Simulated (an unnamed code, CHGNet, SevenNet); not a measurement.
**InSe (R3m, No. 160): properties by level of theory**

| level (code) | lattice parameter a (Å) | lattice parameter c (Å) |
|---|---|---|
| CHGNet 0.3.0 (CHGNet) | 4.125 | 25.862 |
| CHGNet-r²SCAN (CHGNet) | 4.162 | 24.796 |
| SevenNet-l3i5 (SevenNet) | 4.092 | 29.372 |
| LDA (unnamed code) | 3.973 | (withheld) |
| PBEsol (unnamed code) | (withheld) | 25.297 |
| PBE-D3(BJ) (unnamed code) | (withheld) | 24.907 |

**Question.** Some entries are withheld; supply them.

**Answer.** 
- LDA (unnamed code), lattice parameter c (Å): 24.386
- PBEsol (unnamed code), lattice parameter a (Å): 4.009
- PBE-D3(BJ) (unnamed code), lattice parameter a (Å): 4.037

The unnamed code's density-functional and Hartree–Fock values are scalar-relativistic unless marked +SOC, with PAW data made under PBE.

Static lattice: no zero-point or thermal effects.
